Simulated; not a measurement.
# Nudged elastic band run: H$_{8}$SSi$_{2}$

Input file:

```yaml
crystal:
  periodic: [false, false, false]
  atoms:
    - { symbol: Si, position_ang: [-1.603429, 0.050488, -0.141828] }
    - { symbol: Si, position_ang: [0.407638, 1.031581, -0.871648] }
    - { symbol: H, position_ang: [-1.751494, -1.336983, -0.674654] }
    - { symbol: H, position_ang: [-1.667389, 0.015069, 1.351629] }
    - { symbol: H, position_ang: [-2.760011, 0.866143, -0.6331] }
    - { symbol: H, position_ang: [2.33611, -1.478515, 0.65235] }
    - { symbol: S, position_ang: [1.161072, -1.874531, 1.185784] }
    - { symbol: H, position_ang: [0.115314, 2.233196, -1.717079] }
    - { symbol: H, position_ang: [1.212019, 0.078362, -1.696574] }
    - { symbol: H, position_ang: [1.240251, 1.483472, 0.286736] }
    - { symbol: H, position_ang: [1.30992, -1.068183, 2.258184] }
magnetization:
  spin_polarized: true
basis:
  gaussian: { orbitals: def2-SVP }
hamiltonian:
  xc: pbe0
neb:
  order_check: false
  images: 5
  f_tol: 0.03
  max_iterations: 60
  final_atoms:
    - { symbol: Si, position_ang: [-1.5173306, -0.77553946, 0.87550568] }
    - { symbol: Si, position_ang: [1.4184064, 1.16682275, -1.47993829] }
    - { symbol: H, position_ang: [-1.77008698, -1.24976583, -0.51411137] }
    - { symbol: H, position_ang: [-2.7832067, -0.82482995, 1.66761168] }
    - { symbol: H, position_ang: [-1.03019709, 0.63772394, 0.84797071] }
    - { symbol: H, position_ang: [1.48262131, -0.11408505, -0.71595156] }
    - { symbol: S, position_ang: [-0.03031201, -2.11606055, 1.6581271] }
    - { symbol: H, position_ang: [0.13887758, 1.22804224, -2.24856337] }
    - { symbol: H, position_ang: [2.56896552, 1.24546479, -2.42812832] }
    - { symbol: H, position_ang: [1.47805744, 2.31743208, -0.52950293] }
    - { symbol: H, position_ang: [0.04420613, -1.51510595, 2.86678067] }
  initial_path:
    images:
      - { positions_ang: [[-1.603429, 0.050488, -0.141828], [0.407638, 1.031581, -0.871648], [-1.751494, -1.336983, -0.674654], [-1.667389, 0.015069, 1.351629], [-2.760011, 0.866143, -0.6331], [2.33611, -1.478515, 0.65235], [1.161072, -1.874531, 1.185784], [0.115314, 2.233196, -1.717079], [1.212019, 0.078362, -1.696574], [1.240251, 1.483472, 0.286736], [1.30992, -1.068183, 2.258184]] }
      - { positions_ang: [[-1.45884989, -0.06472951, -0.00048448], [0.53499553, 0.95779527, -0.92393279], [-1.62065507, -1.24226655, -0.76694451], [-1.90468922, -0.24274932, 1.24239094], [-2.15926801, 0.89744349, -0.08645118], [1.88158193, -1.20395989, 0.47502967], [0.93516287, -1.8698143, 1.24538547], [-0.01082109, 1.89847648, -1.8020192], [1.45850772, 0.24986298, -1.76274816], [1.18943968, 1.66192298, 0.10915939], [1.15459655, -1.04188262, 2.27041485]] }
      - { positions_ang: [[-1.31427078, -0.17994702, 0.14085904], [0.66235306, 0.88400955, -0.97621759], [-1.48981614, -1.14755011, -0.85923502], [-2.14198944, -0.50056765, 1.13315288], [-1.55852502, 0.92874398, 0.46019765], [1.42705387, -0.92940477, 0.29770934], [0.70925374, -1.8650976, 1.30498693], [-0.13695617, 1.56375696, -1.8869594], [1.70499644, 0.42136395, -1.82892232], [1.13862835, 1.84037396, -0.06841722], [0.9992731, -1.01558225, 2.2826457]] }
      - { positions_ang: [[-1.16969168, -0.29516453, 0.28220256], [0.78971059, 0.81022382, -1.02850238], [-1.35897721, -1.05283366, -0.95152553], [-2.37928966, -0.75838597, 1.02391482], [-0.95778203, 0.96004446, 1.00684647], [0.9725258, -0.65484966, 0.12038901], [0.48334462, -1.86038091, 1.3645884], [-0.26309126, 1.22903745, -1.9718996], [1.95148516, 0.59286493, -1.89509648], [1.08781703, 2.01882494, -0.24599384], [0.84394964, -0.98928187, 2.29487656]] }
      - { positions_ang: [[-1.28557132, -0.45528951, 0.47997027], [0.99927586, 0.92909013, -1.17898102], [-1.4960138, -1.11847772, -0.80572081], [-2.51392867, -0.78053396, 1.23848044], [-0.98192039, 0.85260429, 0.95388788], [1.14255764, -0.47459479, -0.15839118], [0.31212574, -1.94560745, 1.46243463], [-0.12910165, 1.22870571, -2.06412085], [2.15731195, 0.81039822, -2.07277376], [1.21789717, 2.11836065, -0.34049687], [0.57736847, -1.16455657, 2.48551126]] }
      - { positions_ang: [[-1.40145096, -0.61541449, 0.67773798], [1.20884113, 1.04795644, -1.32945966], [-1.63305039, -1.18412177, -0.65991609], [-2.64856769, -0.80268196, 1.45304606], [-1.00605874, 0.74516412, 0.9009293], [1.31258947, -0.29433992, -0.43717137], [0.14090686, -2.030834, 1.56028087], [0.00488796, 1.22837397, -2.15634211], [2.36313874, 1.02793151, -2.25045104], [1.3479773, 2.21789636, -0.4349999], [0.3107873, -1.33983126, 2.67614596]] }
      - { positions_ang: [[-1.5173306, -0.77553946, 0.87550568], [1.4184064, 1.16682275, -1.47993829], [-1.77008698, -1.24976583, -0.51411137], [-2.7832067, -0.82482995, 1.66761168], [-1.03019709, 0.63772394, 0.84797071], [1.48262131, -0.11408505, -0.71595156], [-0.03031201, -2.11606055, 1.6581271], [0.13887758, 1.22804224, -2.24856337], [2.56896552, 1.24546479, -2.42812832], [1.47805744, 2.31743208, -0.52950293], [0.04420613, -1.51510595, 2.86678067]] }
```

Run as:

```bash
$ dft run input.yaml --threads 2 --pin off --max-ram 3072MiB --backend cpu --events-out ev --progress --plain --runs-dir out
```

Output, in part (warnings, iteration lines, the closing report on the highest movable image, with atoms numbered from 0):

```
NEB end point (image 0): max|allowed force component| = 1.507e-2 eV/Å (the criterion of neb.relax_end_points is 1.000e-2)
NEB end point (image 6): max|allowed force component| = 1.307e-2 eV/Å (the criterion of neb.relax_end_points is 1.000e-2)
NEB iter   1: max|band force component| = 1.179e1 eV/Å  barrier→ = 5.1725 eV  barrier← = 5.5532 eV  Δτ_max = 0.2000 Å  (172 SCF iters)
NEB iter   2: max|band force component| = 5.134e0 eV/Å  barrier→ = 2.4691 eV  barrier← = 2.8498 eV  Δτ_max = 0.2000 Å  (136 SCF iters)
NEB iter   3: max|band force component| = 2.013e0 eV/Å  barrier→ = 2.0060 eV  barrier← = 2.3867 eV  Δτ_max = 0.1966 Å  (135 SCF iters)
NEB iter   4: max|band force component| = 8.874e-1 eV/Å  barrier→ = 2.1559 eV  barrier← = 2.5366 eV  Δτ_max = 0.1904 Å  (131 SCF iters)
NEB iter   5: max|band force component| = 5.448e-1 eV/Å  barrier→ = 2.4713 eV  barrier← = 2.8521 eV  Δτ_max = 0.1977 Å  (126 SCF iters)
NEB iter   6: max|band force component| = 7.963e-1 eV/Å  barrier→ = 2.5409 eV  barrier← = 2.9216 eV  Δτ_max = 0.1023 Å  (127 SCF iters)
NEB iter   7: max|band force component| = 5.651e-1 eV/Å  barrier→ = 2.3799 eV  barrier← = 2.7606 eV  Δτ_max = 0.1008 Å  (126 SCF iters)
NEB iter   8: max|band force component| = 5.646e-1 eV/Å  barrier→ = 2.2426 eV  barrier← = 2.6233 eV  Δτ_max = 0.1001 Å  (124 SCF iters)
NEB iter   9: max|band force component| = 5.897e-1 eV/Å  barrier→ = 2.0905 eV  barrier← = 2.4712 eV  Δτ_max = 0.0500 Å  (123 SCF iters)
NEB iter  10: max|band force component| = 6.788e-1 eV/Å  barrier→ = 2.0304 eV  barrier← = 2.4111 eV  CI = image 3  Δτ_max = 0.0501 Å  (118 SCF iters)
NEB iter  11: max|band force component| = 6.739e-1 eV/Å  barrier→ = 2.1183 eV  barrier← = 2.4990 eV  CI = image 3  Δτ_max = 0.1017 Å  (121 SCF iters)
NEB iter  12: max|band force component| = 3.522e-1 eV/Å  barrier→ = 2.3207 eV  barrier← = 2.7015 eV  CI = image 3  Δτ_max = 0.0989 Å  (120 SCF iters)
NEB iter  13: max|band force component| = 2.535e-1 eV/Å  barrier→ = 2.3377 eV  barrier← = 2.7184 eV  CI = image 3  Δτ_max = 0.0620 Å  (118 SCF iters)
NEB iter  14: max|band force component| = 2.166e-1 eV/Å  barrier→ = 2.3150 eV  barrier← = 2.6958 eV  CI = image 3  Δτ_max = 0.0990 Å  (117 SCF iters)
NEB iter  15: max|band force component| = 1.620e-1 eV/Å  barrier→ = 2.2910 eV  barrier← = 2.6717 eV  CI = image 3  Δτ_max = 0.0996 Å  (118 SCF iters)
NEB iter  16: max|band force component| = 2.665e-1 eV/Å  barrier→ = 2.2770 eV  barrier← = 2.6578 eV  CI = image 3  Δτ_max = 0.0501 Å  (121 SCF iters)
NEB iter  17: max|band force component| = 1.887e-1 eV/Å  barrier→ = 2.2745 eV  barrier← = 2.6553 eV  CI = image 3  Δτ_max = 0.0807 Å  (118 SCF iters)
NEB iter  18: max|band force component| = 1.791e-1 eV/Å  barrier→ = 2.2638 eV  barrier← = 2.6446 eV  CI = image 3  Δτ_max = 0.1003 Å  (117 SCF iters)
NEB iter  19: max|band force component| = 1.462e-1 eV/Å  barrier→ = 2.2499 eV  barrier← = 2.6306 eV  CI = image 3  Δτ_max = 0.0890 Å  (117 SCF iters)
NEB iter  20: max|band force component| = 1.451e-1 eV/Å  barrier→ = 2.2406 eV  barrier← = 2.6213 eV  CI = image 3  Δτ_max = 0.0850 Å  (118 SCF iters)
NEB iter  21: max|band force component| = 1.418e-1 eV/Å  barrier→ = 2.2309 eV  barrier← = 2.6117 eV  CI = image 3  Δτ_max = 0.0888 Å  (117 SCF iters)
NEB iter  22: max|band force component| = 1.005e-1 eV/Å  barrier→ = 2.2232 eV  barrier← = 2.6039 eV  CI = image 3  Δτ_max = 0.0999 Å  (118 SCF iters)
NEB iter  23: max|band force component| = 9.297e-2 eV/Å  barrier→ = 2.2169 eV  barrier← = 2.5976 eV  CI = image 3  Δτ_max = 0.0732 Å  (116 SCF iters)
NEB iter  24: max|band force component| = 5.002e-2 eV/Å  barrier→ = 2.2132 eV  barrier← = 2.5939 eV  CI = image 3  Δτ_max = 0.0514 Å  (118 SCF iters)
NEB iter  25: max|band force component| = 4.312e-2 eV/Å  barrier→ = 2.2113 eV  barrier← = 2.5920 eV  CI = image 3  Δτ_max = 0.0557 Å  (112 SCF iters)
NEB iter  26: max|band force component| = 2.509e-2 eV/Å  barrier→ = 2.2100 eV  barrier← = 2.5907 eV  CI = image 3  Δτ_max = 0.0244 Å  (117 SCF iters)
NEB iter  27: max|band force component| = 3.148e-2 eV/Å  barrier→ = 2.2092 eV  barrier← = 2.5900 eV  CI = image 3  Δτ_max = 0.0527 Å  (24 SCF iters)
NEB iter  28: max|band force component| = 3.181e-2 eV/Å  barrier→ = 2.2086 eV  barrier← = 2.5894 eV  CI = image 3  Δτ_max = 0.0264 Å  (115 SCF iters)
NEB iter  29: max|band force component| = 2.502e-2 eV/Å  barrier→ = 2.2082 eV  barrier← = 2.5889 eV  CI = image 3  Δτ_max = 0.0000 Å  (236 SCF iters)
Total energy: -26699.18963987 eV, -981.1771219046 hartree
Atom 0 at    -1.119653    -0.298727     0.316545 Å, force     0.003741    -0.000827    -0.001883 eV/Å
Atom 1 at     0.812250     0.982702    -0.866728 Å, force    -0.002766     0.001816     0.001903 eV/Å
Atom 2 at    -1.787069    -1.246378    -0.614315 Å, force    -0.002631     0.001711     0.001479 eV/Å
Atom 3 at    -1.489322    -0.245039     1.759734 Å, force     0.005141     0.002942     0.000455 eV/Å
Atom 4 at    -1.603497     1.068297    -0.156530 Å, force    -0.000919    -0.002429    -0.002969 eV/Å
Atom 5 at     0.589954    -0.571216     0.013055 Å, force    -0.002572     0.001980    -0.000907 eV/Å
Atom 6 at     0.536855    -2.147196     0.871748 Å, force    -0.001349    -0.004318    -0.000036 eV/Å
Atom 7 at     0.067773     1.166305    -2.145072 Å, force     0.001796    -0.001522     0.000492 eV/Å
Atom 8 at     2.235522     0.613251    -1.151128 Å, force     0.000703     0.000895     0.002880 eV/Å
Atom 9 at     0.772511     2.205634    -0.014118 Å, force    -0.001742     0.000099    -0.000515 eV/Å
Atom 10 at     0.984678    -1.527533     1.986608 Å, force     0.000598    -0.000346    -0.000898 eV/Å
Dipole moment:     0.002637     0.392862    -0.012264 e Å
```

The run converged. The band force fell under the threshold earlier too, but the program's further tests of the path sent the band on. Neighbouring images differ by up to 2.1 eV, so the band resolves the path poorly. A vibrational analysis at the climbing image gives one clearly imaginary mode, 1112i cm⁻¹: a first-order saddle point. The orbitals stay closed-shell, which can raise the energy where a bond breaks towards radicals; this wasn't checked here.

Final band (atoms are numbered from 1 in the order of the input):

```
image  path coordinate (Å)  energy (kcal/mol)  Si1–Si2 (Å)  H6–S7 (Å)  Si1–S7 (Å)
    0                 0.00                0.0         2.35       1.35        3.62
    1                 1.55                0.5         2.35       1.35        3.73
    2                 3.11                4.4         2.36       1.35        3.44
    3                 4.66               50.9         2.60       1.80        2.54
    4                 6.16                2.6         3.46       2.40        2.17
    5                 7.66               -8.7         4.28       3.22        2.15
    6                 9.17               -8.8         4.24       3.45        2.15
```

The run took 5.6 min on 2 threads of Arm Neoverse V2 (shared host), peak memory 0.27 GiB.
